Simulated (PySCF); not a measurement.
All of these have the formula C3H4FNO. Level of theory: PySCF 2.14.0, density-fitted response routines, TDDFT CAM-B3LYP/def2-SVPD, vertical, gas phase, core orbitals frozen in the response. Geometries: GFN2-xTB; one conformer of each isolated species. Triplets are in the Tamm–Dancoff approximation.

A. `CO[C@H](F)C#N`
B. `O=CN/C=C\F`
C. `N#CCOCF`

Lowest singlet levels (six at most, fewer where fewer were computed) with oscillator strengths:

1. 5.51 eV (f 0.001); 6.09 eV (f 0.513); 6.24 eV (f 0.003); 6.82 eV (f 0.024); 7.52 eV (f 0.002); 7.71 eV (f 0.059); T1 3.92 eV
2. 7.41 eV (f 0.001); 8.01 eV (f 0.008); 8.15 eV (f 0.003); 8.40 eV (f 0.001); 8.97 eV (f 0.005); 8.99 eV (f 0.010); T1 6.37 eV
3. 7.62 eV (f 0.002); 7.99 eV (f 0.004); 8.04 eV (f 0.004); 8.31 eV (f 0.011); 8.41 eV (f 0.039); 8.87 eV (f 0.020); T1 6.33 eV

Task: Which spectrum belongs to which structure?

Result: 1 = B, 2 = C, 3 = A.
- A: S1 at 7.62 eV, HOMO-1→LUMO+1 (24%), HOMO-2→LUMO (19%), HOMO-1→LUMO (13%); Löwdin shares by element: HOMO oxygen 57%, carbon 13% or more, hydrogen 12% or more (atoms not listed hold the other 18%); LUMO carbon 48%, nitrogen 17% (atoms not listed hold the other 34%); HOMO -10.83 and LUMO 0.70 eV.
- B: S1 at 5.51 eV, HOMO-1→LUMO (85%), HOMO-1→LUMO+4 (13%); Löwdin shares by element: HOMO carbon 48% or more, nitrogen 22%, fluorine 10% (atoms not listed hold the other 19%); LUMO carbon 58%, oxygen 17% (atoms not listed hold the other 24%); HOMO -8.33 and LUMO 0.46 eV; point group Cs.
- C: S1 at 7.41 eV, HOMO-1→LUMO (56%), HOMO-1→LUMO+1 (14%), HOMO-3→LUMO (13%); Löwdin shares by element: HOMO oxygen 56%, carbon 11% or more, fluorine 8%, hydrogen 7% or more (atoms not listed hold the other 18%); LUMO carbon 39% or more, nitrogen 23%, oxygen 14% (atoms not listed hold the other 24%); HOMO -11.04 and LUMO 0.77 eV.

Time and hardware: 3 timed runs behind this (TDDFT CAM-B3LYP/def2-SVPD; inputs of 10 atoms) needed 19 to 32 s of wall time each, on one thread of Arm Neoverse N1 or Arm Neoverse V1 (where recorded). Some hosts were shared, so the times are rough.
